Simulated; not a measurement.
Basis-set extrapolation for C2H2O2S (PBE0-D4/def2-TZVP geometry, frozen core, the Gaussian-basis code of the program). Multiplicity 1, RHF reference.

```json
{"": "HF", "def2-TZVPP": "-624.156758", "def2-QZVPP": "-624.177956"}
{"": "MP2 correlation", "def2-TZVPP": "-0.933754", "def2-QZVPP": "-1.007233"}
{"": "CCSD(T) correlation", "def2-TZVPP": "-1.004062", "def2-QZVPP": "not run"}
```

Energies in hartree. Use E(X) = E(∞) + A·exp(−7.88·√X) for Hartree–Fock and E(X) = E(∞) + B·X^(−2.97) for correlation, with X = 3 and 4, and add CCSD(T) minus MP2 of the smaller set to the MP2 limit.

What is the CCSD(T) energy at the basis-set limit?

HF limit: -624.177956 + (-0.021198) × 0.13774 = -624.18088. MP2 limit: -1.007233 + (-0.073479) × 0.74074 = -1.06166. Higher-order term: -1.004062 − (-0.933754) = -0.07031. Total: -625.31285 hartree, 95.4 kcal/mol below CCSD(T)/def2-TZVPP.

Wall-clock times of runs on this molecule (7 atoms): PBE0-D4/def2-TZVPP single point, 3.5 s; PBE0-D4/def2-TZVP vibrational analysis, 2.1 min. They ran on 2 threads of Arm Neoverse V1. The hosts were shared with other jobs. The program was a development build.
